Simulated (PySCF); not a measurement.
# SMILES c1cc[o+]cc1, [C5H5O]+, charge +1

Geometry:
| atom | x (Å) | y (Å) | z (Å) |
| --- | --- | --- | --- |
| C1 | -0.385 | 1.127 | 0.060 |
| C2 | -1.292 | 0.067 | 0.042 |
| C3 | -0.789 | -1.216 | -0.032 |
| O4 | 0.497 | -1.450 | -0.084 |
| C5 | 1.369 | -0.475 | -0.067 |
| C6 | 0.980 | 0.847 | 0.004 |
| H7 | -0.735 | 2.147 | 0.116 |
| H8 | -2.357 | 0.233 | 0.085 |
| H9 | -1.403 | -2.109 | -0.052 |
| H10 | 2.401 | -0.802 | -0.114 |
| H11 | 1.719 | 1.633 | 0.015 |

Total charge +1.

Level of theory: quadratic response wB97X-D/def2-SVPD first hyperpolarisability, Taylor convention, gas phase (PySCF 2.14.0). Geometry: GFN2-xTB.

Q: Give β for the processes computed.

A: In au, Taylor convention; the vector part is βᵢ = ⅓ Σⱼ (βᵢⱼⱼ + βⱼᵢⱼ + βⱼⱼᵢ):
| process | λ (nm) | β vector norm | β HRS | depolarisation ratio |
| --- | --- | --- | --- | --- |
| static β(0;0,0) | ∞ | 34.9 | 16.1 | 3.72 |
| second harmonic β(−2ω;ω,ω) | 1064 | 40.2 | 19.3 | 3.48 |
| Pockels β(−ω;ω,0) | 1064 | 36.4 | – | – |
| second harmonic β(−2ω;ω,ω) | 800 | 46.1 | 22.9 | 3.33 |
| Pockels β(−ω;ω,0) | 800 | 37.7 | – | – |

Q: Which lowest excitations and polarisabilities go with it?

A: S1 5.33 eV (f = 0.144); S2 6.23 eV (f = 0.003); S3 6.47 eV (f = 0.004); isotropic α 51.8 au static, 52.4 au at 1064 nm, 52.9 au at 800 nm, 54.4 au at 532 nm, 56.8 au at 400 nm.

The PySCF run behind this (11 atoms in its input) took 14 s of wall time on one thread of Arm Neoverse V2, with a peak memory of 0.6 GiB. The host was shared with other jobs, which can slow a run.
